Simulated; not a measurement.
The input, for the program:

```yaml
crystal:
  periodic: [false, false, false]
  atoms:
    - {symbol: Si, position_ang: [0.000000, 0.000000, 0.329237]}
    - {symbol: Mg, position_ang: [0.000000, 0.000000, -2.206517]}
    - {symbol: H, position_ang: [0.000000, 0.000000, 1.877281]}
basis:
  gaussian: {orbitals: 6-31G}
magnetization: {spin_polarized: true, initial_magnetization: 1}
hamiltonian: {xc: hf}
output: {orbitals: {seedname: orbitals}}
```

```sh
$ dft run in.yaml --threads 1 --pin off --events-out ev --progress --plain --max-ram 2393MiB
```

Problem. Roughly how long does this take on 1 thread of Intel Xeon, shared host, and how much host memory?

Solution. 0.54 s wall and 0.08 GiB.

```
304 factors; integrals over basis functions are off by at most 2.0e-4 eV
mean field evaluation 1: about -13304.3054 eV, gradient 4.9e0 eV
mean field evaluation 2: about -13304.3199 eV, gradient 4.9e0 eV
mean field evaluation 4: about -13304.7050 eV, gradient 5.3e-1 eV
mean field evaluation 8: about -13304.7140 eV, gradient 3.7e-3 eV
mean field evaluation 16: about -13304.7178 eV, gradient 4.2e-1 eV
mean field evaluation 32: about -13304.7863 eV, gradient 5.6e-2 eV
mean field evaluation 64: about -13306.3830 eV, gradient 9.0e-1 eV
mean field evaluation 96: about -13299.0288 eV, gradient 8.3e0 eV
mean field -13306.41562715 eV, -489.0017548854 hartree, gradient 1.1e-5 eV, S^2 1.781877; 6 other end points of the search recorded, 0 dependent functions left out
reference -13306.41562715 eV, -489.0017548854 hartree; 14, 13 occupied and 14, 15 virtual orbitals, 304 factors
Total energy: -13306.41562715 eV, -489.0017548854 hartree
```
